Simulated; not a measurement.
Input file:

```yaml
crystal:
  periodic: [false, false, false]
  atoms:
    - {symbol: W, position_ang: [0.000000, 0.000000, 0.000000]}
    - {symbol: C, position_ang: [0.000000, 0.000000, 1.837600]}
basis:
  gaussian: {orbitals: def2-TZVPP}
total_charge: 1
magnetization: {spin_polarized: true, initial_magnetization: 3}
hamiltonian: {xc: {name: PBE0}}
output: {forces: true, orbitals: {seedname: orbitals}}
```

```sh
$ dft run in.yaml --threads 1 --pin off --events-out ev --progress --plain --max-ram 2560MiB --backend cpu
```

(1) Roughly how long does this take on 1 thread of AMD EPYC 7R13, shared host, and how much host memory?

```
580 factors; their error is unknown
mean field evaluation 1: about -2833.3405 eV, gradient 5.3e1 eV
mean field evaluation 2: about -2736.3590 eV, gradient 1.2e2 eV
mean field evaluation 4: about -2844.0675 eV, gradient 2.0e1 eV
mean field evaluation 8: about -2846.0471 eV, gradient 4.8e-1 eV
mean field evaluation 16: about -2846.2135 eV, gradient 2.3e-1 eV
mean field evaluation 32: about -2846.0619 eV, gradient 4.2e0 eV
mean field -2846.22768092 eV, -104.5969380312 hartree, gradient 3.4e-7 eV, S^2 3.814550; 2 other end points of the search recorded, 0 dependent functions left out
the calculation of the forces begins
reference -2846.22771023 eV, -104.5969391085 hartree; 11, 8 occupied and 76, 79 virtual orbitals, 580 factors
Total energy: -2846.22771023 eV, -104.5969391085 hartree
Atom 0 at     0.000000     0.000000     0.000000 Å, force    -0.000000     0.000000     4.169933 eV/Å
Atom 1 at     0.000000     0.000000     1.837600 Å, force     0.000000    -0.000000    -4.169933 eV/Å
Dipole moment:    -0.000000     0.000000    -0.378826 e Å
```

Forces (eV/Å):
```
W    0.000  0.000  4.170
C    0.000  0.000 -4.170
```

## Answers

(1) 8.5 s wall and 0.22 GiB.
